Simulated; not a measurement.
# How the smallest direct gap on the k points sampled of cubic perovskite SrTiO₃ (cubic form, which distorts at low temperature) moves with the method

No measured gap is used here.

```csv
level (code),value (eV),cell (Å³/atom)
LDA+SOC,2.10,11.91
BLYP,2.26,11.91
PBE+SOC,2.20,11.91
revPBE,2.20,12.44
RPBE,2.27,11.91
PBE-D4,2.22,12.01
PBEsol-D3(BJ),2.21,11.56
rVV10,2.18,12.28
r²SCAN+rVV10,(withheld),11.84
B3LYP (VWN-RPA form),(withheld),11.91
dielectric-dependent PBE hybrid,(withheld),11.91
Hartree–Fock,(withheld),11.91
```

Task: Fill in the missing entries.

Result: 
- r²SCAN+rVV10, value (eV): 2.64
- B3LYP (VWN-RPA form), value (eV): 4.00
- dielectric-dependent PBE hybrid, value (eV): 3.61
- Hartree–Fock, value (eV): 12.66

At these levels the smallest gap is indirect and lower: LDA+SOC 1.77, BLYP 1.92, PBE+SOC 1.87, revPBE 1.83, RPBE 1.93, PBE-D4 1.87, PBEsol-D3(BJ) 1.89, rVV10 1.82, r²SCAN+rVV10 2.27, B3LYP (VWN-RPA form) 3.65, dielectric-dependent PBE hybrid 3.26, Hartree–Fock 12.25 eV. Computed values are for a static lattice. Spin–orbit coupling is included only where a level's name says +SOC; with heavier elements it mostly lowers gaps and can invert bands.  The dielectric-dependent PBE hybrid took an exact-exchange fraction of 0.160 (1/ε∞ as computed). revPBE, PBE-D4, PBEsol-D3(BJ), rVV10, r²SCAN+rVV10: the relaxation could not lower the start's symmetry, so the cell can be a saddle point above a distorted one. Values are at the measured cell; revPBE at the level's own relaxed cell; PBE-D4 at the level's own equilibrium cell; PBEsol-D3(BJ) at the level's own relaxed cell; rVV10 at the level's own relaxed cell; r²SCAN+rVV10 at the level's own relaxed cell. Cutoffs and k meshes differ between the levels. The program's density-functional and Hartree–Fock values are scalar-relativistic unless marked +SOC, with PAW data made under PBE.
